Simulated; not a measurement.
in.yaml

```yaml
crystal:
  periodic: [false, false, false]
  atoms:
    - {symbol: P, position_ang: [0.000000, 0.000000, -1.820400]}
    - {symbol: B, position_ang: [0.000000, 0.000000, -0.059200]}
    - {symbol: Si, position_ang: [0.000000, 0.000000, 1.879600]}
basis:
  gaussian: {orbitals: cc-pVTZ}
magnetization: {spin_polarized: false}
correlation: {method: ccsdt_q, electrons: outside_noble_gas}
```

```sh
$ dft run in.yaml --threads 2 --pin off --events-out ev --progress --plain --max-ram 24576MiB --backend cuda --devices 0, --max-vram 18GiB
```

Task: Roughly how long does this take on 2 threads of AMD EPYC 7R13 with a shared H100 80 GB, shared host, and how much host memory?

Result: 27 s wall and 0.92 GiB.

```
1126 factors; integrals over basis functions are off by at most 1.4e-7 eV
mean field evaluation 1: about -17799.6542 eV, gradient 2.3e1 eV
mean field evaluation 2: about -17799.9242 eV, gradient 2.2e1 eV
mean field evaluation 4: about -17802.5053 eV, gradient 3.9e0 eV
mean field evaluation 8: about -17802.6248 eV, gradient 5.1e-1 eV
mean field evaluation 16: about -17802.6269 eV, gradient 1.1e-6 eV
mean field evaluation 32: about -17789.5240 eV, gradient 2.4e1 eV
mean field evaluation 64: about -17794.9965 eV, gradient 2.8e1 eV
mean field evaluation 96: about -17801.8341 eV, gradient 1.1e1 eV
mean field evaluation 128: about -17802.3604 eV, gradient 2.1e0 eV
mean field evaluation 160: about -17802.5692 eV, gradient 8.6e-1 eV
...
cycle  12  -10.72847890 eV  change    1.6e-3 eV  update   3.2e-4
cycle  13  -10.72906172 eV  change   -5.8e-4 eV  update   1.7e-4
cycle  14  -10.72905280 eV  change    8.9e-6 eV  update   9.7e-5
cycle  15  -10.72904862 eV  change    4.2e-6 eV  update   4.6e-5
cycle  16  -10.72905375 eV  change   -5.1e-6 eV  update   2.2e-5
cycle  17  -10.72906047 eV  change   -6.7e-6 eV  update   1.0e-5
cycle  18  -10.72904867 eV  change    1.2e-5 eV  update   3.7e-6
cycle  19  -10.72904899 eV  change   -3.3e-7 eV  update   2.2e-6
cycle  20  -10.72905203 eV  change   -3.0e-6 eV  update   1.2e-6
cycle  21  -10.72905279 eV  change   -7.6e-7 eV  update   6.8e-7
perturbative correction -0.18175454 eV, -0.0066793560 hartree
Total energy: -17813.53774702 eV, -654.6354377533 hartree
```
